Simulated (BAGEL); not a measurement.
**PBE0/def2-SVP (density fitting with qzvpp-jkfit) run of C2H3NO2 (SMILES OC1(O)C=N1)**

What is the energy change on altering one bond length of C2H3NO2 at PBE0/def2-SVP (density fitting with qzvpp-jkfit)? 

Program for the calculation: BAGEL 1.2.2.

2 further runs of the same task are left out: 1 that didn't finish, 1 set aside as unsound or not needed. Runs told in other sessions of the task aren't counted.

## Step 1: The system as given

C2H3NO2 has 8 atoms, charge 0, and is taken as a singlet. SMILES: `OC1(O)C=N1`. The shape is that of a PBE0-D4/def2-TZVP optimisation. This is one conformer, not always the lowest.

Bond lengths: O1–C2 1.362 Å, C2–O3 1.382 Å, C2–C4 1.419 Å, C2–N5 1.474 Å, C4–N5 1.269 Å, O1–H6 0.964 Å, O3–H7 0.962 Å, C4–H8 1.086 Å. Some angles: O1–C2–O3 110.1°, O1–C2–C4 120.6°, O1–C2–N5 119.8°, O3–C2–C4 124.8°, O3–C2–N5 118.0°, C4–C2–N5 52.0°, C2–C4–N5 66.3°, C2–N5–C4 61.8°, C2–O1–H6 107.4°, C2–O3–H7 108.2°.

## Step 2: The energy at PBE0/def2-SVP (density fitting with qzvpp-jkfit)

calc.json

```json
{ "bagel" : [

{
  "title" : "molecule",
  "basis" : "svp",
  "df_basis" : "qzvpp-jkfit",
  "angstrom" : "true",
  "geometry" : [
    { "atom" : "O", "xyz" : [   -0.781800,    1.301000,    0.165100 ] },
    { "atom" : "C", "xyz" : [   -0.024100,    0.179500,    0.013900 ] },
    { "atom" : "O", "xyz" : [    1.314700,    0.516400,   -0.043500 ] },
    { "atom" : "C", "xyz" : [   -0.523000,   -1.088900,    0.408200 ] },
    { "atom" : "N", "xyz" : [   -0.500500,   -0.917000,   -0.848500 ] },
    { "atom" : "H", "xyz" : [   -0.359400,    2.004800,   -0.340400 ] },
    { "atom" : "H", "xyz" : [    1.780800,   -0.181800,   -0.513100 ] },
    { "atom" : "H", "xyz" : [   -0.814700,   -1.871000,    1.102400 ] }
  ]
},
{
  "title" : "ks",
  "xc_func" : "pbe0",
  "charge" : 0
},
{
  "title" : "print",
  "file" : "orbitals.molden",
  "orbitals" : "true"
}

]}
```

On the command line:

```
$ BAGEL_NUM_THREADS=1 BAGEL calc.json > calc.out
```

Log:

```text
* using 1 threads per process

  ===============================================================
  ===============================================================

  *** Geometry ***

  { "atom" : "O", "xyz" : [     -1.477388,      2.458534,      0.311994 ] },
  { "atom" : "C", "xyz" : [     -0.045542,      0.339206,      0.026267 ] },
  { "atom" : "O", "xyz" : [      2.484423,      0.975855,     -0.082203 ] },
  { "atom" : "C", "xyz" : [     -0.988327,     -2.057723,      0.771386 ] },
  { "atom" : "N", "xyz" : [     -0.945808,     -1.732879,     -1.603433 ] },
  { "atom" : "H", "xyz" : [     -0.679168,      3.788523,     -0.643263 ] },
  { "atom" : "H", "xyz" : [      3.365224,     -0.343552,     -0.969618 ] },
  { "atom" : "H", "xyz" : [     -1.539560,     -3.535678,      2.083234 ] },

  Number of auxiliary basis functions:      435

  Since a DF basis is specified, we compute 2- and 3-index integrals:
    o Being stored without compression. Storage requirement is 0.025 GB

  Number of basis functions:       85
  Number of electrons      :       38

    * METHOD: MOLECULE                             0.13

  *** Kohn-Sham DFT ***

    * Removing 15993 points whose weight is below 1.00e-10
    * Grid points: 103255

  === Nuclear Repulsion ===
   172.3014996828

       - DIIS with orbital gradients will be used.

  === KS iteration (pbe0 / svp) ===
      0       -248.59517803          0.14198246           0.30
      1       -204.92570852          0.19624839           0.29
      2       -229.93036019          0.21142986           0.40
      3       -269.40228552          0.12789694           0.29
      4       -281.74920499          0.03993574           0.29
      5       -281.85004552          0.04085192           0.28
      6       -282.56480054          0.01037863           0.29
      7       -282.60543995          0.00441693           0.31
      8       -282.61132539          0.00249647           0.29
      9       -282.61407146          0.00040199           0.31
     10       -282.61413735          0.00012351           0.32
     11       -282.61414493          0.00001707           0.30
     12       -282.61414503          0.00001037           0.28
     13       -282.61414508          0.00000357           0.29
     14       -282.61414509          0.00000080           0.28
     15       -282.61414509          0.00000091           0.28
     16       -282.61414509          0.00000021           0.28
     17       -282.61414509          0.00000014           0.28
     18       -282.61414509          0.00000003           0.28
     19       -282.61414509          0.00000003           0.28
     20       -282.61414509          0.00000001           0.28
    * SCF iteration converged.

    * Permanent dipole moment:
           (   -0.456047,     0.288590,    -0.161848) a.u.

    * METHOD: KS                                   6.65

    * METHOD: PRINT                                0.01

  ===============================================================
```

Wall time 7.2 s (1 thread of Intel Xeon 6975P-C (Granite Rapids), shared host); peak memory 0.4 GiB.

## Step 3: The distorted shape, same level

input.json

```json
{ "bagel" : [

{
  "title" : "molecule",
  "basis" : "svp",
  "df_basis" : "qzvpp-jkfit",
  "angstrom" : "true",
  "geometry" : [
    { "atom" : "O", "xyz" : [   -2.388351,    0.896722,    0.233980 ] },
    { "atom" : "C", "xyz" : [   -1.630651,   -0.224778,    0.082780 ] },
    { "atom" : "O", "xyz" : [    1.314700,    0.516400,   -0.043500 ] },
    { "atom" : "C", "xyz" : [   -2.129551,   -1.493178,    0.477080 ] },
    { "atom" : "N", "xyz" : [   -2.107051,   -1.321278,   -0.779620 ] },
    { "atom" : "H", "xyz" : [   -1.965951,    1.600522,   -0.271520 ] },
    { "atom" : "H", "xyz" : [    1.780800,   -0.181800,   -0.513100 ] },
    { "atom" : "H", "xyz" : [   -2.421251,   -2.275278,    1.171280 ] }
  ]
},
{
  "title" : "ks",
  "xc_func" : "pbe0"
},
{
  "title" : "print",
  "file" : "orbitals.molden",
  "orbitals" : "true"
}

]}
```

On the command line:

```
$ BAGEL_NUM_THREADS=1 BAGEL input.json > input.out
```

Log:

```text
* using 1 threads per process

  ===============================================================
  ===============================================================

  *** Geometry ***

  { "atom" : "O", "xyz" : [     -4.513329,      1.694559,      0.442158 ] },
  { "atom" : "C", "xyz" : [     -3.081484,     -0.424769,      0.156432 ] },
  { "atom" : "O", "xyz" : [      2.484423,      0.975855,     -0.082203 ] },
  { "atom" : "C", "xyz" : [     -4.024268,     -2.821697,      0.901551 ] },
  { "atom" : "N", "xyz" : [     -3.981749,     -2.496854,     -1.473268 ] },
  { "atom" : "H", "xyz" : [     -3.715109,      3.024548,     -0.513098 ] },
  { "atom" : "H", "xyz" : [      3.365224,     -0.343552,     -0.969618 ] },
  { "atom" : "H", "xyz" : [     -4.575501,     -4.299652,      2.213398 ] },

  Number of auxiliary basis functions:      435

  Since a DF basis is specified, we compute 2- and 3-index integrals:
    o Being stored without compression. Storage requirement is 0.025 GB

  Number of basis functions:       85
  Number of electrons      :       38

    * METHOD: MOLECULE                             0.13

  *** Kohn-Sham DFT ***

    * Removing 13717 points whose weight is below 1.00e-10
    * Grid points: 105531

  === Nuclear Repulsion ===
   144.4121182238

       - DIIS with orbital gradients will be used.

  === KS iteration (pbe0 / svp) ===
      0       -227.43314642          0.15056095           0.31
      1       -105.38143830          0.12064077           0.31
      2       -168.54863942          0.16108218           0.35
      3       -250.99330221          0.11149473           0.35
      4       -253.39982613          0.10845070           0.31
      5       -257.57755762          0.08123904           0.33
      6       -270.11364592          0.06753386           0.40
      7       -145.60666569          0.20980939           0.30
      8       -182.24680727          0.25229746           0.30
      9       -221.16431123          0.16840879           0.31
     10       -263.48894932          0.11797850           0.30
     11       -280.86322584          0.04730082           0.29
     12       -256.10882349          0.08892737           0.29
     13       -281.91701782          0.02441739           0.29
     14       -281.67879087          0.03093611           0.30
     15       -281.99030602          0.02237986           0.29
     16       -282.26769341          0.01412635           0.29
     17       -282.05433766          0.02049683           0.29
     18       -282.23293712          0.01538833           0.30
     19       -282.25506143          0.01441955           0.37
     20       -282.35823821          0.00823694           0.30
     21       -282.37759114          0.00614722           0.29
     22       -282.36487981          0.00720972           0.29
     23       -282.39060380          0.00361113           0.29
     24       -282.39909303          0.00058485           0.30
     25       -282.39926521          0.00028289           0.30
     26       -282.39930554          0.00013044           0.32
     27       -282.39931310          0.00002401           0.30
     28       -282.39931368          0.00001373           0.30
     29       -282.39931388          0.00000608           0.30
     30       -282.39931404          0.00000537           0.29
     31       -282.39931406          0.00000991           0.35
     32       -282.39931421          0.00000252           0.32
     33       -282.39931421          0.00000317           0.31
     34       -282.39931422          0.00000132           0.29
     35       -282.39931423          0.00000122           0.29
     36       -282.39931423          0.00000106           0.29
     37       -282.39931423          0.00000082           0.29
     38       -282.39931423          0.00000028           0.29
     39       -282.39931423          0.00000028           0.34
     40       -282.39931423          0.00000017           0.29
     41       -282.39931423          0.00000016           0.30
     42       -282.39931423          0.00000027           0.29
     43       -282.39931423          0.00000019           0.29
     44       -282.39931423          0.00000006           0.29
     45       -282.39931423          0.00000005           0.29
     46       -282.39931423          0.00000003           0.29
     47       -282.39931423          0.00000002           0.29
     48       -282.39931423          0.00000003           0.30
     49       -282.39931423          0.00000004           0.29
     50       -282.39931423          0.00000001           0.29
     51       -282.39931423          0.00000001           0.29
    * SCF iteration converged.

    * Permanent dipole moment:
           (    1.172835,     0.731245,    -0.201245) a.u.

    * METHOD: KS                                  16.38

    * METHOD: PRINT                                0.01

  ===============================================================
```

Wall time 17 s (1 thread of Intel Xeon 6975P-C (Granite Rapids), shared host); peak memory 0.41 GiB.

## Step 4: Outcome

Level: PBE0/def2-SVP (density fitting with qzvpp-jkfit).

| quantity | value |
| --- | --- |
| first shape: total energy | -282.61415 Eh |
| first shape: dipole moment | 1.43 D |
| first shape: HOMO energy | -7.02 eV |
| first shape: LUMO energy | -0.68 eV |
| first shape: HOMO–LUMO gap | 6.34 eV |
| distorted shape: total energy | -282.39931 Eh |
| distorted shape: dipole moment | 3.55 D |
| distorted shape: HOMO energy | -6.58 eV |
| distorted shape: LUMO energy | -4.16 eV |
| distorted shape: HOMO–LUMO gap | 2.42 eV |
| energy change with the C2–O3 bond stretched from 1.382 to 3.040 Å | 5.846 eV |

What this shows: One bond (distorted shape) is far stretched, which a spin-restricted single reference describes badly; a broken-symmetry solution may lie lower. With the C2–O3 bond stretched from 1.382 to 3.040 Å the energy rises by 5.85 eV (135 kcal/mol). The first shape isn't relaxed at this level, so the change isn't measured from a minimum. A restricted reference can't describe the breaking bond well at this length.
